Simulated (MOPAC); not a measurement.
# CH2F2 (difluoromethane): PM6-DH2, part 2 of 2

MOPAC 23.2.5. The steps go on from the part before.

### Step 3. The doublet cation: a single-point energy at PM6-DH2

input.mop

```
1SCF DISP DOUBLET CHARGE=1 PM6-DH2 AUX(PRECISION=6) T=10M THREADS=1
CH2F2 energy

F -1.040150 1 0.174719 1 0.722508 1
C 0.002524 1 -0.019183 1 -0.123851 1
F 1.047992 1 -0.157148 1 0.730084 1
H -0.145037 1 -0.960831 1 -0.684054 1
H 0.148286 1 0.883506 1 -0.745361 1
```

On the command line:

```bash
$ mopac input.mop
```

input.out:

```text
MOPAC v23.2.5
PM6-DH2 CALCULATION RESULTS

 *  PM6-DH2    - CORRECT DISPERSION AND HYDROGEN BOND TERMS USING PM6-DH2
 *  DOUBLET    - SPIN STATE DEFINED AS A DOUBLET
 *
 *
 *
 *                 CHARGE ON SYSTEM = +1
 *
 *
 *
 *  1SCF       - DO 1 SCF AND THEN STOP
 *  THREADS=1  - MULTI-THREADING NOT USED
 *  AUX        - OUTPUT AUXILIARY INFORMATION
 *  DISP       - PRINT DISPERSION AND HYDROGEN BOND ENERGIES
1SCF DISP DOUBLET CHARGE=1 PM6-DH2 AUX(PRECISION=6) T=10M THREADS=1
 CH2F2 energy

   ATOM   CHEMICAL          X               Y               Z
  NUMBER   SYMBOL      (ANGSTROMS)     (ANGSTROMS)     (ANGSTROMS)

     1       F         -1.04015000  *   0.17471900  *   0.72250800  *
     2       C          0.00252400  *  -0.01918300  *  -0.12385100  *
     3       F          1.04799200  *  -0.15714800  *   0.73008400  *
     4       H         -0.14503700  *  -0.96083100  *  -0.68405400  *
     5       H          0.14828600  *   0.88350600  *  -0.74536100  *

          CARTESIAN COORDINATES

    NO.       ATOM           X           Y           Z

     1         F         -1.0401      0.1747      0.7225
     2         C          0.0025     -0.0192     -0.1239
     3         F          1.0480     -0.1571      0.7301
     4         H         -0.1450     -0.9608     -0.6841
     5         H          0.1483      0.8835     -0.7454

           Empirical Formula: C H2 F2  =     5 atoms

      MOLECULAR POINT GROUP   :   C2v

 DOUBLET STATE CALCULATION

          UHF CALCULATION, NO. OF ALPHA ELECTRONS =   10
                           NO. OF BETA  ELECTRONS =    9

 -------------------------------------------------------------------------------
 1SCF DISP DOUBLET CHARGE=1 PM6-DH2 AUX(PRECISION=6) T=10M THREADS=1
 CH2F2 energy

     1SCF WAS SPECIFIED, SO BFGS WAS NOT USED
     SCF FIELD WAS ACHIEVED

                              PM6-DH2 CALCULATION

          FINAL HEAT OF FORMATION =        199.80040 KCAL/MOL =     835.96488 KJ/MOL

          TOTAL ENERGY            =     -24880.34173 KCAL/MOL = ELECTRONIC ENERGY + CORE-CORE REPULSION
          ENERGY OF ATOMS         =      25080.14829 KCAL/MOL
                              SUM =        199.80656 KCAL/MOL
          DISPERSION ENERGY       =         -0.00616 KCAL/MOL
                              SUM =        199.80040 KCAL/MOL = FINAL HEAT OF FORMATION

          TOTAL ENERGY            =      -1078.91373 EV
          ELECTRONIC ENERGY       =      -2112.67294 EV
          CORE-CORE REPULSION     =       1033.75921 EV
          COSMO AREA              =         71.64 SQUARE ANGSTROMS
          COSMO VOLUME            =         52.93 CUBIC ANGSTROMS

          IONIZATION POTENTIAL    =         21.305296 EV
          ALPHA SOMO LUMO (EV)    =        -21.305 -5.667
          BETA  SOMO LUMO (EV)    =        -22.604-13.043
          NO. OF ALPHA ELECTRONS  =         10
          NO. OF BETA  ELECTRONS  =          9
          MOLECULAR WEIGHT        =         52.0236         POINT GROUP:  C2v

          MOLECULAR DIMENSIONS (Angstroms)

            Atom       Atom       Distance
            F     3    F     1     2.11436
            H     5    H     4     1.86852
            H     4    F     1     1.44179

          SCF CALCULATIONS        =          1

          WALL-CLOCK TIME         =      0.012 SECONDS
          COMPUTATION TIME        =      0.011 SECONDS

   ATOM   CHEMICAL          X               Y               Z
  NUMBER   SYMBOL      (ANGSTROMS)     (ANGSTROMS)     (ANGSTROMS)

     1       F         -1.04015000  *   0.17471900  *   0.72250800  *
     2       C          0.00252400  *  -0.01918300  *  -0.12385100  *
     3       F          1.04799200  *  -0.15714800  *   0.73008400  *
     4       H         -0.14503700  *  -0.96083100  *  -0.68405400  *
     5       H          0.14828600  *   0.88350600  *  -0.74536100  *

                             CARTESIAN COORDINATES

   1    F       -1.040150000     0.174719000     0.722508000
   2    C        0.002524000    -0.019183000    -0.123851000
   3    F        1.047992000    -0.157148000     0.730084000
   4    H       -0.145037000    -0.960831000    -0.684054000
   5    H        0.148286000     0.883506000    -0.745361000

           Empirical Formula: C H2 F2  =     5 atoms

      MOLECULAR POINT GROUP   :   C2v

          ALPHA EIGENVALUES
 -51.02422 -50.78542 -33.61311 -26.44115 -26.07189 -25.50000 -23.42160 -22.97836
 -22.63055 -21.30530  -5.66748  -5.38792  -4.21311  -4.14290

           BETA EIGENVALUES
 -50.65618 -50.41200 -32.95691 -26.09705 -25.64893 -25.53365 -23.21685 -22.92034
 -22.60394 -13.04251  -5.62626  -5.35259  -3.75282  -3.63838

              NET ATOMIC CHARGES AND DIPOLE CONTRIBUTIONS

  ATOM NO.   TYPE          CHARGE      No. of ELECS.   s-Pop       p-Pop
    1          F           0.065813        6.9342     1.97580     4.95839
    2          C           0.153283        3.8467     1.22514     2.62157
    3          F           0.065775        6.9342     1.97581     4.95842
    4          H           0.357564        0.6424     0.64244
    5          H           0.357566        0.6424     0.64243
 DIPOLE           X         Y         Z       TOTAL
 POINT-CHG.    -0.007    -0.144    -4.365     4.367
 HYBRID         0.000     0.008     0.241     0.241
 SUM           -0.007    -0.136    -4.124     4.126

          ATOMIC ORBITAL ELECTRON POPULATIONS

     Atom    s        px        py        pz
    1  F   1.97580   1.49405   1.80213   1.66221
    2  C   1.22514   0.82102   0.84386   0.95669
    3  F   1.97581   1.49151   1.81035   1.65656
    4  H   0.64244
    5  H   0.64243

                    (SZ)    =    0.500000
                    (S**2)  =    0.754416

          ATOMIC ORBITAL SPIN POPULATIONS

    Atom   Total    s     px     py     pz
         Atomic
    1  F  0.1512  0.001 -0.010  0.171 -0.011
    2  C  0.3165 -0.020  0.032  0.305 -0.001
    3  F  0.1511  0.001 -0.010  0.172 -0.011
    4  H  0.1906  0.191
    5  H  0.1906  0.191

 *                    *
 * JOB ENDED NORMALLY *
 *                    *

 TOTAL JOB TIME:             0.02 SECONDS

 == MOPAC DONE ==
```

Wall time 0.04 s (1 thread of Arm Neoverse N1, shared host).

### Step 4. Outcome

This closing draws on all 2 parts.

Level: PM6-DH2.

| quantity | value |
| --- | --- |
| run 2, PM6-DH2: heat of formation | -104.7 kcal/mol |
| run 2, PM6-DH2: lowest harmonic wavenumber | 509 cm⁻¹ |
| run 2, PM6-DH2: highest harmonic wavenumber | 2675 cm⁻¹ |
| run 2, PM6-DH2: zero-point energy | 77.2 kJ/mol |
| doublet cation: total energy | -39.64935 Eh |
| doublet cation: HOMO energy (over α and β) | -21.30 eV |
| doublet cation: dispersion energy | -0.03 kJ/mol |
| doublet cation: heat of formation | 199.8 kcal/mol |
| doublet cation: ⟨S²⟩ | 0.754 |
| vertical ionisation energy (to the doublet cation) | 13.206 eV |

In words: The vertical ionisation energy comes to 13.21 eV (1274 kJ/mol). All 9 modes (run 2, PM6-DH2) are real, so the shape is a minimum at this level.
